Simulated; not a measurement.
Input file:

```yaml
crystal:
  periodic: [false, false, false]
  atoms:
    - {symbol: W, position_ang: [0.000000, 0.000000, 0.000000]}
    - {symbol: N, position_ang: [0.000000, 0.000000, 1.683800]}
basis:
  gaussian: {orbitals: def2-SVPD, fitting: {mean_field: def2-universal-jkfit}}
total_charge: 1
magnetization: {spin_polarized: true, initial_magnetization: 4}
hamiltonian: {xc: {name: r2SCAN}}
correlation: {method: ccsd_t, electrons: valence}
scf: {omitted_lower_state_checks: [cluster_reference]}
output: {forces: true}
```

```sh
$ dft run in.yaml --threads 1 --pin off --events-out ev --progress --plain --max-ram 2393MiB
```

Roughly how long does this take on 1 thread of Arm Neoverse V2, shared host, and how much host memory?

44 s wall and 0.28 GiB.

```
these checks for a lower state are left out or cut short: cluster_reference
304 factors; integrals over basis functions are off by at most 1.9e-1 eV
mean field evaluation 1: about -3286.7986 eV, gradient 5.7e1 eV
mean field evaluation 2: about -3286.8005 eV, gradient 5.7e1 eV
mean field evaluation 4: about -3299.2362 eV, gradient 1.9e1 eV
mean field evaluation 8: about -3301.4194 eV, gradient 3.4e-1 eV
mean field evaluation 16: about -3301.4191 eV, gradient 4.9e-6 eV
mean field evaluation 32: about -3301.3719 eV, gradient 4.7e-1 eV
mean field evaluation 64: about -3301.2043 eV, gradient 4.9e0 eV
mean field evaluation 96: about -3242.1008 eV, gradient 4.6e1 eV
mean field -3301.41914455 eV, -121.3249157798 hartree, gradient 3.8e-6 eV, S^2 6.036342; 7 other end points of the search recorded, 0 dependent functions left out
1 core orbitals not correlated: weight in the atoms' cores, before any rotation towards them, 1.000 or more for the frozen orbitals, at most 0.000 for the correlated occupied ones
reference -3275.56375217 eV, -120.3747476355 hartree; 11, 7 occupied and 43, 47 virtual orbitals, 304 factors
second order -11.64114658 eV of doubles, -0.44378899 eV of singles
cycle   1  -9.87912327 eV  change     2.2e0 eV  update   2.2e-1
cycle   2  -10.72838771 eV  change   -8.5e-1 eV  update   1.4e-1
cycle   3  -10.84997403 eV  change   -1.2e-1 eV  update   2.4e-2
cycle   4  -10.87547908 eV  change   -2.6e-2 eV  update   1.4e-2
cycle   5  -10.89193146 eV  change   -1.6e-2 eV  update   6.3e-3
cycle   6  -10.89068675 eV  change    1.2e-3 eV  update   2.6e-3
cycle   7  -10.89118253 eV  change   -5.0e-4 eV  update   1.2e-3
cycle   8  -10.89267787 eV  change   -1.5e-3 eV  update   5.3e-4
cycle   9  -10.89288934 eV  change   -2.1e-4 eV  update   2.5e-4
cycle  10  -10.89269166 eV  change    2.0e-4 eV  update   1.3e-4
cycle  11  -10.89277448 eV  change   -8.3e-5 eV  update   5.3e-5
cycle  12  -10.89280646 eV  change   -3.2e-5 eV  update   2.6e-5
cycle  13  -10.89278278 eV  change    2.4e-5 eV  update   1.2e-5
cycle  14  -10.89279888 eV  change   -1.6e-5 eV  update   6.0e-6
cycle  15  -10.89278828 eV  change    1.1e-5 eV  update   3.0e-6
cycle  16  -10.89279054 eV  change   -2.3e-6 eV  update   1.4e-6
cycle  17  -10.89279158 eV  change   -1.0e-6 eV  update   7.0e-7
cycle  18  -10.89279166 eV  change   -7.3e-8 eV  update   3.4e-7
cycle  19  -10.89279168 eV  change   -2.0e-8 eV  update   1.9e-7
cycle  20  -10.89279162 eV  change    5.8e-8 eV  update   9.6e-8
cycle  21  -10.89279144 eV  change    1.8e-7 eV  update   6.1e-8
perturbative correction -0.67124628 eV, -0.0246678458 hartree
the calculation of the forces begins
Total energy: -3287.12778989 eV, -120.7997181833 hartree
Atom 0 at     0.000000     0.000000     0.000000 Å, force    -0.000000     0.000000    -2.025271 eV/Å
Atom 1 at     0.000000     0.000000     1.683800 Å, force    -0.000000    -0.000000     2.025271 eV/Å
Dipole moment:    -0.000000    -0.000000    -0.452121 e Å
Checks for a lower state left out: cluster_reference
```

Forces (eV/Å):
```
W    0.000  0.000 -2.025
N    0.000  0.000  2.025
```
